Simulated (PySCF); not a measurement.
Gas-phase reaction: Al(CH3)2OH → AlOH + 2 C + 6 H

Computed with PySCF and rigid-rotor harmonic-oscillator thermochemistry at 1 bar. S°(298 K) at PBE0/def2-TZVP differs from the NASA 1993 table for AlOH (+24 J/mol/K); whether the harmonic model or the table's entry is off was not settled. † marks an energy on the PBE0/def2-TZVP geometry and frequencies; other levels use their own. MP2 and CCSD(T) freeze the core. Open shells (unrestricted): C (multiplicity 3, electronic degeneracy 9), H (multiplicity 2); the rest are closed-shell singlets. Spin-orbit splitting is ignored; it lowers the true energy and changes the entropy of C. Methyl groups turn as free rotors in Al(CH3)2OH. Al(CH3)2OH: computed as isolated molecules; such fragments, hydroxides, amides, oligomers or adducts are transient or little studied in the gas. MP2 isn't extrapolated to the basis-set limit; its ΔH°(298 K) is 2810.6 kJ in def2-SVP and 2892.2 kJ in def2-TZVPP. CCSD(T) isn't extrapolated to the basis-set limit. The harmonic model lacks anharmonicity and excited electronic states, which grow with temperature; levels with a mode under 35 cm⁻¹ are left out. Soft modes under 120 cm⁻¹ make the harmonic entropy rough for AlOH.

```json
[
 {"level": "BLYP/def2-TZVP†", "ΔE electronic, kJ": "3023", "ΔH°(298 K), kJ": "2873", "ΔS°(298 K), J/K": "900", "ΔG°(1200 K), kJ": "1733"},
 {"level": "CCSD(T)/def2-SVP†", "ΔE electronic, kJ": "2953", "ΔH°(298 K), kJ": "2803", "ΔS°(298 K), J/K": "900", "ΔG°(1200 K), kJ": "1663"},
 {"level": "HF/def2-TZVP†", "ΔE electronic, kJ": "2378", "ΔH°(298 K), kJ": "2229", "ΔS°(298 K), J/K": "900", "ΔG°(1200 K), kJ": "1088"},
 {"level": "M06-2X/def2-TZVP†", "ΔE electronic, kJ": "3073", "ΔH°(298 K), kJ": "2923", "ΔS°(298 K), J/K": "900", "ΔG°(1200 K), kJ": "1783"},
 {"level": "MP2/def2-SVP†", "ΔE electronic, kJ": "2960", "ΔH°(298 K), kJ": "2811", "ΔS°(298 K), J/K": "900", "ΔG°(1200 K), kJ": "1670"},
 {"level": "PBE/def2-TZVP†", "ΔE electronic, kJ": "3093", "ΔH°(298 K), kJ": "2943", "ΔS°(298 K), J/K": "900", "ΔG°(1200 K), kJ": "1803"},
 {"level": "PBE0/def2-TZVP", "ΔE electronic, kJ": "3077", "ΔH°(298 K), kJ": "2928", "ΔS°(298 K), J/K": "900", "ΔG°(1200 K), kJ": "1787"},
 {"level": "ωB97M-V/def2-TZVP†", "ΔE electronic, kJ": "3078", "ΔH°(298 K), kJ": "2928", "ΔS°(298 K), J/K": "900", "ΔG°(1200 K), kJ": "1788"},
 {"level": "ωB97X-V/def2-TZVP†", "ΔE electronic, kJ": "3085", "ΔH°(298 K), kJ": "2936", "ΔS°(298 K), J/K": "900", "ΔG°(1200 K), kJ": "1795"}
]
```
ΔH° is lowest at HF/def2-TZVP† and highest at PBE/def2-TZVP†. No reference value is set beside these.
